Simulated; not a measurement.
Input for the program: R-MP2/cc-pVTZ on C3H4 (SMILES C=C=C).

Input:
```yaml
crystal:
  periodic: [false, false, false]
  atoms:
    - {symbol: C, position_ang: [1.30047798, 0.02564549, -0.13972991]}
    - {symbol: C, position_ang: [-0.00000000, -0.00000001, 0.00000000]}
    - {symbol: C, position_ang: [-1.30047799, -0.02564552, 0.13972992]}
    - {symbol: H, position_ang: [1.80386143, -0.69693739, -0.76631835]}
    - {symbol: H, position_ang: [1.89688615, 0.76991638, 0.36869132]}
    - {symbol: H, position_ang: [-1.93983590, 0.53262723, -0.52936424]}
    - {symbol: H, position_ang: [-1.76091168, -0.60560618, 0.92699127]}
basis:
  gaussian:
    orbitals: cc-pVTZ
magnetization: {spin_polarized: false}
correlation: {method: mp2, electrons: outside_noble_gas}
accuracy: high
phonons: {}
scf: {lower_state_search: off}
```

### Question
What total energy does the run end on?

### Answer
-116.3826 hartree.

### Question
How many basis functions does it have, and what does it roughly cost on one machine?

### Answer
146 functions; roughly 4 core-minutes.
